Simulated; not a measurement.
The same path of CH6Si + H4Si (13 atoms, charge 0, multiplicity 1) was run twice with different band settings. Lost on the way: Si1–C2, Si9–H13. Made: Si1–Si9, C2–H13.

The calculation used RKS PBE0-D4/6-31G*.

Relaxed end points:

```xyz
13
Properties=species:S:1:pos:R:3
Si 0.495 -0.137 0.184
C 0.882 -0.151 2.025
H -0.022 -0.355 2.609
H 1.623 -0.921 2.263
H 1.283 0.816 2.346
H 1.722 0.146 -0.615
H -0.514 0.914 -0.138
H -0.052 -1.452 -0.257
Si -3.487 0.673 1.144
H -3.380 -0.291 0.017
H -4.858 0.610 1.724
H -3.218 2.052 0.655
H -2.497 0.317 2.198
```

```xyz
13
Properties=species:S:1:pos:R:3
Si -0.736 0.149 -0.625
C 0.429 -0.257 3.090
H 0.716 -0.543 4.105
H 0.972 -0.874 2.370
H 0.673 0.795 2.925
H 0.362 0.942 -0.005
H -0.746 0.423 -2.091
H -0.454 -1.300 -0.418
Si -2.801 0.726 0.306
H -3.903 -0.009 -0.380
H -2.844 0.386 1.757
H -3.048 2.189 0.158
H -0.646 -0.405 2.962
```

Common settings: movable images 7; climbing image yes; optimiser quadratic models (default); start path through a guess of the saddle point; force threshold 0.03 eV/Å; iteration limit 60; end points relaxed.

| run | spring |
| --- | --- |
| 1 | 5.0 eV/Å² |
| 2 | 0.1 eV/Å² |

Q: What does each run give, and how far can it be trusted?

A: Run 1: converged after 33 iterations, highest image 3.419 eV above the first end. Neighbouring images differ by up to 2.8 eV, so the band resolves the path poorly. A vibrational analysis at the climbing image gives one clearly imaginary mode, 1482i cm⁻¹: a first-order saddle point.
Run 2: converged after 37 iterations, highest image 3.421 eV above the first end. Neighbouring images differ by up to 2.7 eV, so the band resolves the path poorly. Another band between the same ends (7 images) ends at a top of the same energy, where a vibrational analysis finds 1 clearly imaginary mode.
The orbitals stay closed-shell, which can raise the energy where a bond breaks towards radicals; this wasn't checked here.

Wall times: PBE0-D4/6-31G* relaxation (2 runs, 13 atoms), 36 to 38 s each; PBE0-D4/6-31G* vibrational analysis, 2.8 min; PBE0-D4/6-31G* path search (2 runs, 13 atoms), 11 to 12 min each. They ran on one thread of Arm Neoverse V2. Launch command: `dft run input.yaml --threads 1 --pin off --max-ram 2048MiB --backend cpu --events-out ev --progress --plain --runs-dir out`. The times give a sense of scale, and aren't a controlled comparison. The hosts were shared, and the program was a development build.
